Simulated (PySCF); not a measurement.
# PBE0/STO-6G run of BH3Cl− (SMILES [BH3-]Cl)

What is the vertical ionisation energy of BH3Cl− at PBE0/STO-6G? 

The results are computed with PySCF 2.14.0.

9 further runs of the same task are left out: 1 that didn't finish, 8 set aside as unsound or not needed.

## (1) The system as given

The species is BH3Cl− (5 atoms), meant as a singlet with charge -1. As SMILES, `[BH3-]Cl`. The coordinates come from a GFN2-xTB relaxation.

Bond lengths: B1–Cl2 1.873 Å, B1–H3 1.208 Å, B1–H4 1.208 Å, B1–H5 1.208 Å. Angles: Cl2–B1–H3 106.7°, Cl2–B1–H4 106.7°, Cl2–B1–H5 106.7°, H3–B1–H4 112.0°, H3–B1–H5 112.2°, H4–B1–H5 112.1°.

## (2) The energy at PBE0/STO-6G

The input, geometry.xyz:

```xyz
5
BClH3
B      0.082390    -0.047870     0.135930
Cl    -0.845860     0.496450    -1.396970
H      1.223080    -0.254620    -0.203070
H     -0.460100    -1.051350     0.532730
H      0.000500     0.857390     0.931390
```

The input, job.py:

```python
from pyscf import gto, dft

mol = gto.M(
    atom='geometry.xyz',
    verbose=3,
    max_memory=1860,
    spin=0,
    basis='sto-6g',
    charge=-1,
)

ks = dft.RKS(mol)
ks.xc = 'pbe0'
ks.grids.level = 5
ks.conv_tol = 1e-10
ks.kernel()
if not ks.converged:
    ks = ks.newton().run(ks.mo_coeff, ks.mo_occ)

e_tot = ks.e_tot
print(f'total energy: {e_tot:.8f} hartree')
```

Launch:

```console
$ OMP_NUM_THREADS=1 python job.py
```

Log:

```text
converged SCF energy = -485.03009617957
total energy: -485.03009618 hartree
```

Run time: 2.6 s. Hardware: 1 thread of Arm Neoverse V1, shared host; peak memory 0.19 GiB.

## (3) Doublet neutral BH3Cl

The input, job.py:

```python
from pyscf import gto, dft

molecule = gto.M(
    atom=[
    ('B', (0.082390, -0.047870, 0.135930)),
    ('Cl', (-0.845860, 0.496450, -1.396970)),
    ('H', (1.223080, -0.254620, -0.203070)),
    ('H', (-0.460100, -1.051350, 0.532730)),
    ('H', (0.000500, 0.857390, 0.931390)),
],
    charge=0,
    verbose=3,
    basis='sto-6g',
    spin=1,
    max_memory=1860,
)

mf = dft.UKS(molecule)
mf.xc = 'pbe0'
mf.conv_tol = 1e-10
mf.grids.level = 5
mf.kernel()
if not mf.converged:
    mf = mf.newton().run(mf.mo_coeff, mf.mo_occ)

e_final = mf.e_tot
print('E(%s) = %.9f' % ('PBE0', e_final))
```

Launch:

```console
$ OMP_NUM_THREADS=1 python job.py
```

Log:

```text
WARN: HOMO -0.321189887905946 >= LUMO -0.321189887905947

converged SCF energy = -484.957648576189  <S^2> = 0.75164027  2S+1 = 2.0016396
E(PBE0) = -484.957648576
```

It took 7.5 s on 1 thread of Arm Neoverse V1, shared host; peak memory 0.2 GiB.

## (4) Outcome

At PBE0/STO-6G:

| quantity | value |
| --- | --- |
| singlet BH3Cl−: total energy | -485.03010 Eh |
| singlet BH3Cl−: HOMO energy | 1.47 eV |
| singlet BH3Cl−: LUMO energy | 15.36 eV |
| singlet BH3Cl−: HOMO–LUMO gap (to an unbound level, set by the basis) | 13.88 eV |
| doublet neutral BH3Cl: total energy | -484.95765 Eh |
| doublet neutral BH3Cl: dipole moment | 0.54 D |
| doublet neutral BH3Cl: HOMO energy (highest over α and β) | -7.28 eV |
| doublet neutral BH3Cl: LUMO energy (lowest over α and β) | -5.31 eV |
| doublet neutral BH3Cl: ⟨S²⟩ | 0.752 |
| vertical detachment energy (to the doublet neutral) | 1.971 eV |

**Reading.** The vertical ionisation energy comes to 1.97 eV (45 kcal/mol). The negative HOMO energy of the first species, -1.47 eV, lies 3.45 eV below that difference. In a minimal basis such a difference can be off by several eV, whatever the method. The HOMO (singlet BH3Cl−) lies at positive energy, 1.47 eV; only total energies tell whether the electron is bound.
